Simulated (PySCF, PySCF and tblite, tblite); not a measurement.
**C₅H₇+: a path driven as rotation about a bond, and NMR exchange**

Aim: the barrier and rate of rotation about a bond in C₅H₇+ (`C=C/C=C\[CH2+]`), and what it does to NMR lines.

Computed with tblite 0.8.0 (tight binding) and PySCF 2.14.0 (DFT, with response routines of our own); each step states its level. Atoms count from 0 throughout.

### 1 The molecule as given

12 atoms, charge 1, multiplicity 1; geometry from: force field or distance geometry start.

Bonds of the start (Å): C0–C1 1.33, C0–H5 1.09, C0–H6 1.09, C1–C2 1.44, C1–H7 1.09, C2–C3 1.33, C2–H8 1.09, C3–C4 1.44, C3–H9 1.08, C4–H10 1.08, C4–H11 1.08.

### 2 GFN2-xTB relaxation, start minimum

The job: settings as JSON, then the geometry in Å.

```
{"job": {"xc": "GFN2-xTB", "basis": "xTB", "kind": "relax"}, "charge": 1, "multiplicity": 1}
C     -2.126300     0.122600     0.876900
C     -0.938400    -0.225700     0.397000
C      0.043000     0.724600    -0.073900
C      1.255400     0.475100    -0.573700
C      1.877800    -0.820100    -0.709300
H     -2.836700    -0.628700     1.229100
H     -2.455300     1.164200     0.920900
H     -0.668900    -1.280400     0.391900
H     -0.266800     1.770500    -0.036600
H      1.860400     1.310200    -0.885400
H      1.381100    -1.739200    -0.434800
H      2.876100    -0.873800    -1.128100
```

Started as:

```console
OMP_NUM_THREADS=1 python ens_run.py task.json out
```

One launch serves the whole session.

Standard output:

```text
step      E/eV     max force
  0    -372.96417    5.222
  1    -373.17123    2.123
  2    -373.24618    0.437
  3    -373.25172    0.222
  4    -373.25502    0.174
  5    -373.25736    0.102
  6    -373.25820    0.103
  7    -373.25948    0.091
  8    -373.26023    0.078
  9    -373.26092    0.080
 10    -373.26141    0.075
 11    -373.26185    0.066
 12    -373.26226    0.058
 13    -373.26263    0.058
 14    -373.26289    0.040
 15    -373.26307    0.036
 16    -373.26318    0.029
 17    -373.26324    0.016
 18    -373.26327    0.013
 19    -373.26328    0.008
 20    -373.26328    0.007
 21    -373.26329    0.006
 22    -373.26329    0.005
 23    -373.26329    0.003
 24    -373.26329    0.004
 25    -373.26330    0.005
 26    -373.26330    0.005
 27    -373.26330    0.004
 28    -373.26330    0.004
 29    -373.26330    0.003
 30    -373.26331    0.003
 31    -373.26331    0.003
 32    -373.26331    0.004
 33    -373.26331    0.004
 34    -373.26331    0.003
 35    -373.26331    0.003
 36    -373.22567    0.982
 37    -373.24852    0.561
 38    -373.25710    0.266
 39    -373.26025    0.125
 40    -373.26095    0.075
 41    -373.26117    0.040
 42    -373.26132    0.032
 43    -373.26143    0.031
 44    -373.26148    0.018
 45    -373.26151    0.016
 46    -373.26155    0.020
 47    -373.26161    0.029
 48    -373.26167    0.022
 49    -373.26172    0.019
 50    -373.26177    0.021
 51    -373.26183    0.025
 52    -373.26189    0.024
 53    -373.26196    0.023
 54    -373.26201    0.024
 55    -373.26206    0.024
 56    -373.26212    0.023
 57    -373.26217    0.021
 58    -373.26220    0.016
 59    -373.26224    0.020
 60    -373.26229    0.025
 61    -373.26237    0.028
 62    -373.26249    0.034
 63    -373.26262    0.036
 64    -373.26273    0.033
 65    -373.26280    0.025
 66    -373.26286    0.023
 67    -373.26290    0.018
 68    -373.26293    0.019
 69    -373.26296    0.017
 70    -373.26299    0.015
 71    -373.26301    0.013
 72    -373.26302    0.012
 73    -373.26304    0.012
 74    -373.26307    0.013
 75    -373.26310    0.015
 76    -373.26312    0.015
 77    -373.26314    0.014
 78    -373.26316    0.013
 79    -373.26318    0.014
 80    -373.26320    0.012
 81    -373.26322    0.011
 82    -373.26323    0.009
 83    -373.26324    0.011
 84    -373.26325    0.009
 85    -373.26326    0.011
 86    -373.26327    0.010
 87    -373.26327    0.008
 88    -373.26328    0.008
 89    -373.26329    0.007
 90    -373.26330    0.007
 91    -373.26330    0.007
 92    -373.26331    0.009
 93    -373.26332    0.009
 94    -373.26333    0.007
 95    -373.26334    0.007
 96    -373.26335    0.007
 97    -373.26336    0.007
 98    -373.26336    0.005
 99    -373.26336    0.004
100    -373.26337    0.004
101    -373.26337    0.005
102    -373.26337    0.006
103    -373.26338    0.007
104    -373.26339    0.006
105    -373.26339    0.004
106    -373.26339    0.005
107    -373.26340    0.007
108    -373.26340    0.005
109    -373.26340    0.003
```

The energy fell by 0.299 eV, and the atoms moved 0.07 Å (root mean square).

### 3 Relaxed scan, rotation

The job: settings as JSON, then the geometry in Å.

```
{"job": {"xc": "GFN2-xTB", "basis": "xTB", "coordinate": [["t", [2, 3, 4, 10], 0.25], ["t", [2, 3, 4, 11], 0.25], ["t", [9, 3, 4, 10], 0.25], ["t", [9, 3, 4, 11], 0.25]], "kind": "drive"}, "charge": 1, "multiplicity": 1}
C     -2.116484     0.131107     0.892615
C     -0.921228    -0.253176     0.374754
C      0.021416     0.700645    -0.044954
C      1.291155     0.447741    -0.601638
C      1.868566    -0.777508    -0.699359
H     -2.846474    -0.592378     1.223948
H     -2.384996     1.173365     0.993240
H     -0.697488    -1.307191     0.280508
H     -0.263281     1.743742     0.059221
H      1.841655     1.310552    -0.957295
H      1.406524    -1.678789    -0.325696
H      2.846550    -0.890676    -1.143091
```

Standard output:

```text
point  coordinate     E/eV
  0    102.900     -373.24367
  1    117.100     -373.14458
  2    131.300     -372.95764
  3    145.700     -372.69213
  4    160.500     -372.37489
  5    176.900     -372.05796
  6    193.400     -373.04041
  7    208.400     -373.04138
  8    223.400     -373.04225
  9    238.400     -373.02849
 10    253.400     -373.04897
 11    268.400     -373.04559
```

The highest point is number 5, 27.3 kcal/mol above the first.

### 4 Nudged elastic band, leg 1

The job, as its differences from that of step 3:

```diff
@@ -1,2 +1,2 @@
-{"job": {"xc": "GFN2-xTB", "basis": "xTB", "coordinate": [["t", [2, 3, 4, 10], 0.25], ["t", [2, 3, 4, 11], 0.25], ["t", [9, 3, 4, 10], 0.25], ["t", [9, 3, 4, 11], 0.25]], "kind": "drive"}, "charge": 1, "multiplicity": 1}
+{"job": {"xc": "GFN2-xTB", "basis": "xTB", "kind": "neb"}, "charge": 1, "multiplicity": 1}
 C     -2.116484     0.131107     0.892615
```

Standard output:

```text
image   E - E0 / eV
  0       0.0000
  1       0.1065
  2       1.1066
  3       0.3370
  4       0.2290
  5       0.2194
  6       0.2144
```

The run did not converge, so its numbers are no properties of the molecule.

### 5 Saddle search, leg 1

The job: settings as JSON, then the geometry in Å.

```
{"job": {"xc": "GFN2-xTB", "basis": "xTB", "kind": "saddle"}, "charge": 1, "multiplicity": 1}
C     -2.132004     0.235297     1.097285
C     -1.048919    -0.237869     0.481005
C     -0.118178     0.637172    -0.195741
C      1.031401     0.196435    -0.693599
C      1.989004    -0.776012    -0.855666
H     -2.839638    -0.433101     1.560268
H     -2.352226     1.289684     1.154167
H     -0.813350    -1.292683     0.472934
H     -0.399957     1.677846    -0.278590
H      1.831419     0.978142    -0.878078
H      2.092980    -1.365267    -1.762344
H      2.759467    -0.909643    -0.101641
```

Standard output:

```text
step      E/eV     max force
  0    -372.05796   0.6998
  1    -372.08450   0.4413
  2    -372.12889   0.3205
  3    -372.15398   0.2798
  4    -372.16373   0.3136
  5    -372.16375   0.2216
  6    -372.16523   0.0131
  7    -372.16524   0.0014
lowest wavenumbers (cm-1): -998.1 117.4 157.8 331.9 385.4 415.8
```

Point group C1; 1 imaginary mode, 998i cm⁻¹, carried by H9, C3. It was not shown to link both ends.

### 6 Saddle search, leg 1

The job: settings as JSON, then the geometry in Å.

```
{"job": {"xc": "GFN2-xTB", "basis": "xTB", "kind": "saddle"}, "charge": 1, "multiplicity": 1}
C     -2.203253     0.256460     1.061618
C     -1.086002    -0.252780     0.544428
C     -0.147167     0.573502    -0.178466
C      1.067319     0.160759    -0.479262
C      2.068357    -0.686705    -0.858564
H     -2.907514    -0.367045     1.584537
H     -2.440163     1.305284     0.982795
H     -0.829983    -1.297272     0.645159
H     -0.440994     1.598280    -0.372965
H      1.945832     0.814390    -0.890971
H      1.971433    -1.331285    -1.728660
H      3.002136    -0.773590    -0.309649
```

Standard output:

```text
step      E/eV     max force
  0    -372.15676   0.1017
  1    -372.16396   0.0947
  2    -372.16500   0.0754
  3    -372.16523   0.0067
  4    -372.16524   0.0055
  5    -372.16524   0.0010
lowest wavenumbers (cm-1): -998.1 117.0 157.7 331.9 385.4 415.8
```

Point group C1; 1 imaginary mode, 998i cm⁻¹, carried by H9, C3. It was not shown to link both ends.

### 7 DFT refinement, start: B3LYP-D3(BJ)/def2-SVP

The job: settings as JSON, then the geometry in Å.

```
{"job": {"xc": "B3LYP", "basis": "def2-SVP", "kind": "refine"}, "charge": 1, "multiplicity": 1}
C     -2.116484     0.131107     0.892615
C     -0.921228    -0.253176     0.374754
C      0.021416     0.700645    -0.044954
C      1.291155     0.447741    -0.601638
C      1.868566    -0.777508    -0.699359
H     -2.846474    -0.592378     1.223948
H     -2.384996     1.173365     0.993240
H     -0.697488    -1.307191     0.280508
H     -0.263281     1.743742     0.059221
H      1.841655     1.310552    -0.957295
H      1.406524    -1.678789    -0.325696
H      2.846550    -0.890676    -1.143091
```

Standard output:

```text
step      E/eV     max force
  0     -5286.60363   0.5432
  1     -5286.63597   0.1625
  2     -5286.63983   0.0950
  3     -5286.63831   0.1239
  4     -5286.64018   0.0679
  5     -5286.64054   0.0210
  6     -5286.64057   0.0041
```

It took 33 s on 1 thread of Intel Xeon 6975P-C, shared host; peak memory 0.53 GiB.

The energy fell by 0.037 eV, and the atoms moved 0.07 Å (root mean square).

**DFT refinement, saddle of leg 1: B3LYP-D3(BJ)/def2-SVP**

The job: settings as JSON, then the geometry in Å.

```
{"job": {"xc": "B3LYP", "basis": "def2-SVP", "kind": "refine"}, "charge": 1, "multiplicity": 1}
C     -2.225130     0.244302     1.028737
C     -1.060667    -0.239856     0.596002
C     -0.101411     0.595408    -0.090795
C      1.091738     0.168582    -0.453641
C      2.041294    -0.691974    -0.925441
H     -2.949382    -0.396021     1.503122
H     -2.497902     1.281499     0.917745
H     -0.795503    -1.278286     0.729820
H     -0.372104     1.636689    -0.216960
H      1.998346     0.808031    -0.844312
H      1.891148    -1.264732    -1.838322
H      2.979574    -0.863642    -0.405955
```

Standard output:

```text
step      E/eV     max force
  0     -5284.68713   1.6413
  1     -5284.75973   0.6753
  2     -5284.77600   0.3060
  3     -5284.77796   0.1549
  4     -5284.77967   0.0450
  5     -5284.77981   0.0481
  6     -5284.77987   0.0239
  7     -5284.77987   0.0320
  8     -5284.77988   0.0067
```

It took 41 s on 1 thread of Intel Xeon 6975P-C, shared host; peak memory 0.53 GiB.

Relaxing gained 0.093 eV and moved the atoms by 0.13 Å on average (rms).

DFT refinement, end: B3LYP-D3(BJ)/def2-SVP:

The job: settings as JSON, then the geometry in Å.

```
{"job": {"xc": "B3LYP", "basis": "def2-SVP", "kind": "refine"}, "charge": 1, "multiplicity": 1}
C     -2.333191     0.290656     1.071673
C     -1.298335    -0.281844     0.474853
C     -0.063146     0.442054     0.159512
C      1.019597     0.083957    -0.400596
C      2.203470    -0.311622    -1.012818
H     -3.219659    -0.284282     1.283775
H     -2.354002     1.325858     1.370579
H     -1.304661    -1.321599     0.185885
H     -0.095798     1.488853     0.472071
H      3.055755    -0.334076    -0.327725
H      2.419326     0.261654    -1.920615
H      2.035902    -1.347633    -1.352213
```

Standard output:

```text
step      E/eV     max force
  0     -5285.33397   1.2089
  1     -5285.42115   0.1840
  2     -5285.42368   0.0707
  3     -5285.42292   0.1247
  4     -5285.42217   0.1257
  5     -5285.42350   0.0497
  6     -5285.42399   0.0136
```

Run time: 33 s. Hardware: 1 thread of Intel Xeon 6975P-C, shared host; peak memory 0.54 GiB.

Relaxing gained 0.090 eV and moved the atoms by 0.06 Å on average (rms).

### 8 Shieldings, start: PBE0/pcSseg-1

The job: settings as JSON, then the geometry in Å.

```
{"job": {"kind": "nmr", "xc": "PBE0", "basis": "pcSseg-1", "pop": false}, "charge": 1, "multiplicity": 1}
C     -2.123150     0.134543     0.892295
C     -0.910961    -0.271442     0.410463
C      0.015880     0.691131    -0.050526
C      1.313329     0.462635    -0.581629
C      1.869045    -0.776323    -0.726964
H     -2.861914    -0.585976     1.256415
H     -2.396037     1.194721     0.930276
H     -0.668178    -1.336885     0.385417
H     -0.303130     1.739207     0.008161
H      1.886540     1.342273    -0.886850
H      1.349851    -1.696019    -0.441486
H      2.874641    -0.890430    -1.143317
```

Standard output:

```text
coarse grid: 9776 points
cycle   1  E = -194.0878842929  dE =  6.686e-01  |g| = 1.846e-01  |ddm| = 3.032e+00
cycle   2  E = -194.0869432498  dE =  9.410e-04  |g| = 2.120e-01  |ddm| = 4.332e-01
cycle   3  E = -194.0975820730  dE = -1.064e-02  |g| = 4.641e-02  |ddm| = 1.710e-01
cycle   4  E = -194.0979059236  dE = -3.239e-04  |g| = 3.145e-02  |ddm| = 5.266e-02
cycle   5  E = -194.0981697671  dE = -2.638e-04  |g| = 2.079e-03  |ddm| = 2.518e-02
cycle   6  E = -194.0981709474  dE = -1.180e-06  |g| = 3.993e-04  |ddm| = 2.622e-03
final grid: 93648 points
cycle   7  E = -194.1281407217  dE = -2.326e-05  |g| = 5.736e-03  |ddm| = 2.640e-02
cycle   8  E = -194.1281428490  dE = -2.127e-06  |g| = 5.071e-03  |ddm| = 8.615e-03
cycle   9  E = -194.1281497961  dE = -6.947e-06  |g| = 4.420e-04  |ddm| = 4.106e-03
cycle  10  E = -194.1281498383  dE = -4.220e-08  |g| = 2.063e-04  |ddm| = 4.990e-04
cycle  11  E = -194.1281498499  dE = -1.155e-08  |g| = 7.562e-05  |ddm| = 2.121e-04
cycle  12  E = -194.1281498514  dE = -1.557e-09  |g| = 1.212e-05  |ddm| = 6.470e-05
cycle  13  E = -194.1281498515  dE = -3.166e-11  |g| = 4.587e-06  |ddm| = 1.111e-05
converged SCF energy = -194.1281498515

GIAO shielding tensors (ppm)
atom      isotropic    diamagn.    paramagn.     s11        s22        s33       span
  0 C      -19.013     253.336    -272.349   -139.134    -74.860    156.955    296.088
  1 C       41.334     257.817    -216.483    -64.172     14.411    173.764    237.936
  2 C      -23.894     257.660    -281.554   -124.840    -87.478    140.635    265.475
  3 C       39.563     255.058    -215.495    -73.380     26.103    165.968    239.348
  4 C      -10.063     255.959    -266.021   -133.560    -66.977    170.349    303.908
  5 H       22.263      26.800      -4.536     17.746     23.027     26.017      8.271
  6 H       22.610      28.201      -5.591     17.217     23.856     26.756      9.539
  7 H       22.926      31.923      -8.997     20.954     21.207     26.617      5.663
  8 H       22.418      31.389      -8.971     18.001     22.130     27.122      9.120
  9 H       23.230      28.638      -5.408     21.736     21.816     26.137      4.401
 10 H       22.216      30.283      -8.067     17.243     22.709     26.696      9.453
 11 H       22.397      26.137      -3.740     18.197     22.907     26.088      7.891
```

Wall time 6.6 s (1 thread of Intel Xeon 6975P-C, shared host); peak memory 0.57 GiB.

In short: HOMO -13.52 eV, LUMO -9.24 eV.

### 9 Shieldings, saddle of leg 1: PBE0/pcSseg-1

The job: settings as JSON, then the geometry in Å.

```
{"job": {"kind": "nmr", "xc": "PBE0", "basis": "pcSseg-1", "pop": false}, "charge": 1, "multiplicity": 1}
C     -2.279944     0.280188     1.024795
C     -1.106819    -0.274697     0.659387
C     -0.101528     0.502149    -0.034315
C      1.104318     0.036038    -0.366364
C      2.095574    -0.674608    -0.966604
H     -3.051495    -0.313381     1.521504
H     -2.504402     1.334259     0.834799
H     -0.892079    -1.325848     0.870326
H     -0.311119     1.561069    -0.231620
H      1.997458     0.763010    -0.843856
H      1.953222    -1.145918    -1.954927
H      3.096813    -0.742260    -0.513126
```

Standard output:

```text
coarse grid: 9776 points
cycle   1  E = -193.9830791831  dE =  8.633e-01  |g| = 3.522e-01  |ddm| = 3.097e+00
cycle   2  E = -193.8567553372  dE =  1.263e-01  |g| = 7.163e-01  |ddm| = 1.301e+00
cycle   3  E = -194.0323034706  dE = -1.755e-01  |g| = 4.538e-02  |ddm| = 8.987e-01
cycle   4  E = -194.0327331748  dE = -4.297e-04  |g| = 2.818e-02  |ddm| = 8.917e-02
cycle   5  E = -194.0329411615  dE = -2.080e-04  |g| = 7.175e-03  |ddm| = 3.086e-02
cycle   6  E = -194.0329536051  dE = -1.244e-05  |g| = 2.334e-03  |ddm| = 9.256e-03
cycle   7  E = -194.0329549879  dE = -1.383e-06  |g| = 9.923e-04  |ddm| = 2.670e-03
final grid: 93648 points
cycle   8  E = -194.0629942941  dE = -2.242e-05  |g| = 5.791e-03  |ddm| = 2.992e-02
cycle   9  E = -194.0629936707  dE =  6.235e-07  |g| = 6.005e-03  |ddm| = 9.566e-03
cycle  10  E = -194.0630027638  dE = -9.093e-06  |g| = 1.569e-03  |ddm| = 5.749e-03
cycle  11  E = -194.0630034991  dE = -7.353e-07  |g| = 1.209e-04  |ddm| = 1.625e-03
cycle  12  E = -194.0630035023  dE = -3.232e-09  |g| = 4.454e-05  |ddm| = 1.527e-04
cycle  13  E = -194.0630035028  dE = -4.489e-10  |g| = 1.574e-05  |ddm| = 5.209e-05
converged SCF energy = -194.0630035028

GIAO shielding tensors (ppm)
atom      isotropic    diamagn.    paramagn.     s11        s22        s33       span
  0 C       18.062     253.202    -235.141    -97.810     -5.702    157.697    255.507
  1 C       57.042     255.593    -198.550    -60.453     72.595    158.986    219.439
  2 C       49.117     260.423    -211.306    -48.631     50.044    145.939    194.570
  3 C      -22.272     262.183    -284.454    -78.640    -46.703     58.527    137.167
  4 C       32.675     257.874    -225.199    -41.035    -17.440    156.500    197.536
  5 H       23.903      26.855      -2.951     20.907     23.722     27.080      6.173
  6 H       23.938      28.586      -4.647     19.633     24.460     27.722      8.088
  7 H       24.400      30.696      -6.296     22.511     23.514     27.173      4.662
  8 H       23.301      30.562      -7.261     21.812     22.677     25.414      3.603
  9 H       24.990      25.348      -0.358     19.828     25.007     30.136     10.308
 10 H       22.550      27.403      -4.853     20.842     22.057     24.750      3.908
 11 H       23.065      25.705      -2.639     21.954     22.461     24.781      2.827
```

Run time: 9.1 s. Hardware: 1 thread of Intel Xeon 6975P-C, shared host; peak memory 0.57 GiB.

This run: HOMO -12.24 eV, LUMO -7.83 eV.

Orbitals, density, ELF and potential are computed afterwards from the orbital file.

Frontier orbitals at PBE0/pcSseg-1, with the share of their density that lies nearest to each atom:

```tsv
orbital	energy (eV)	lies on
HOMO	-12.24	C0, C1, C3 about 25 % each
LUMO	-7.83	C4 34 %; H9 15 %; C2, C3 about 11 % each
```

ELF in a plane through or near 10 of the atoms.

Ten even steps from ' ' (0.00) to '@' (1.00):
```
                                                        
                                                        
                                                        
                              ::::                      
                            ##@@@@**                    
                            @@@@@@%%..  ..++++          
              ....::--..    @@@@@@%%..  ##@@@@%%        
          ..--====++**==..  ++@@@@**::==@@@@@@@@::      
          --**##..==@@##--..==++::--##++@@@@@@@@--      
          ==##**##==%%--++**##%%::++%%++==@@%%**        
          ::++++--##++==++**..@@++****--++**::          
            ..==##%%##--##++::**::..++@@@@@@--          
            ..**@@@@%%==--**@@@@--  **@@@@@@##          
              ##@@@@%%..  %%@@@@##  ==@@@@@@##          
              ::##%%--    %%@@@@##    %%@@##..          
                          ++@@@@++      ..              
                            --..                        
                                                        
                                                        
                                                        
```
The map spans 11.9 Å across and 8.3 Å up, centred on the molecule. Atoms in the plane (x, y in Å): C0 (2.5, 0.1), C1 (1.2, 0.5), C2 (0.1, -0.5), C3 (-1.1, -0.2), C4 (-2.4, 0.3), H5 (3.3, 0.8), H6 (2.8, -1.0), H7 (1.0, 1.5), H8 (0.4, -1.6), H9 (-2.0, -1.0).

On the surface of density 0.002 e/bohr³ the electrostatic potential runs from 3.50 V near C0 to 6.65 V near H9.

(Part 1 of 2 ends here.)
